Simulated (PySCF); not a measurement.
A run for PySCF: R-MP2/6-31G* on H2O (SMILES O) with ghost functions.

```python
from pyscf import gto, scf, dft, mp
from pyscf.data.elements import chemcore

mol = gto.M(
    atom='''
    O     0.94141999    0.08063314    2.47672263
    H     0.57033749   -0.79574738    2.65206878
    H     0.30577096    0.73560710    2.79757694
    ghost-B    1.22284798    0.28758192    0.80215111
    ghost-Ge   -0.61922060   -0.01846758   -0.12897739
    ghost-H    2.03320530   -0.56622599    0.58764307
    ghost-H    1.62735527    1.41308246    0.76436332
    ghost-H   -0.56440854    0.02659387   -1.67015228
    ghost-H   -1.24588378   -1.39665935    0.23701645
    ghost-H   -1.70654344    1.01015974    0.29427011
    ''',
    basis='6-31g*',
    cart=True,
    charge=0, spin=0, verbose=3, max_memory=1800)
mf = scf.RHF(mol)
mf.conv_tol = 1e-8
mf.max_cycle = 100
mf.kernel()
if not mf.converged:
    mf = mf.newton().run(mf.mo_coeff, mf.mo_occ)
pt = mp.MP2(mf, frozen=chemcore(mol)).run()
```

Program output:

```
converged SCF energy = -76.0146389935355
E(RMP2) = -76.2063670059255  E_corr = -0.191728012390006
E(SCS-RMP2) = -76.2020889002805  E_corr = -0.187449906745019
```

Self-consistency was reached.

Cost: roughly 3 core-seconds.
